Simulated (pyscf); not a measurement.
H₂N–NH–AlH₂ → H₂N–AlH–NH₂, a concerted two-bond exchange (singlet surface; N–N, Al–H broken, Al–N, H–N formed). Structures and frequencies: ωB97X-D3(BJ)/def2-SVP in PySCF. Correlated levels are frozen-core, on RHF or UHF. ΔMP2 is the change of the MP2 total energy from the triple- to the quadruple-zeta basis. Energies in kcal/mol from the reactant's lowest minimum found.

Small-basis levels: PySCF, no dispersion term, spherical d functions. AM1 to PM7: differences of heats of formation from MOPAC. Cost: rough CPU time at the saddle relative to B3LYP/6-31G*, from one job on a shared machine.

```
level                             barrier  reaction energy        cost
--------------------------------  -------  ---------------  ----------
PBE/6-31G*                            ___            -53.0           2
B3LYP/3-21G                          59.8            -61.6         0.8
B3LYP/6-311+G**                       ___            -64.5           2
PBE/def2-SVP                         58.4            -55.4           2
B3LYP/def2-SVP                       63.9            -58.3           1
AM1                                  67.5            -74.2           –
PM7                                  33.3            -91.4           –
CCSD(T)/def2-TZVPP + ΔMP2(QZVPP)      ___            -65.0           –
```

Complete the blanks.


- PBE/6-31G*, barrier: 56.6
- B3LYP/6-311+G**, barrier: 58.2
- CCSD(T)/def2-TZVPP + ΔMP2(QZVPP), barrier: 63.8

Against the last row the barrier runs from -30.5 (PM7) to +3.7 kcal/mol (AM1). CCSD(T)/def2-TZVPP + ΔMP2(QZVPP) has limits of its own. What is counted as formed (Al–N) is already present as a longer contact within the reactant molecule. From the product side, NH₂• + [H₂N–AlH]• lies, by one bond made or cut, 17.9 kcal/mol under this saddle at ωB97M-D3(BJ). H₂N–NH–AlH₂ is closed by a dative Al–N contact. This is the saddle that the search found; another between the same sides may lie lower. The saddle's closed-shell reference is unstable to symmetry breaking, and the barriers are for the unbroken solution; treat them with care. The CCSD(T) − MP2 part came from the unnamed code, without density fitting, on the same reference. The largest closed-shell T1 diagnostic is 0.055, which may signal static correlation.
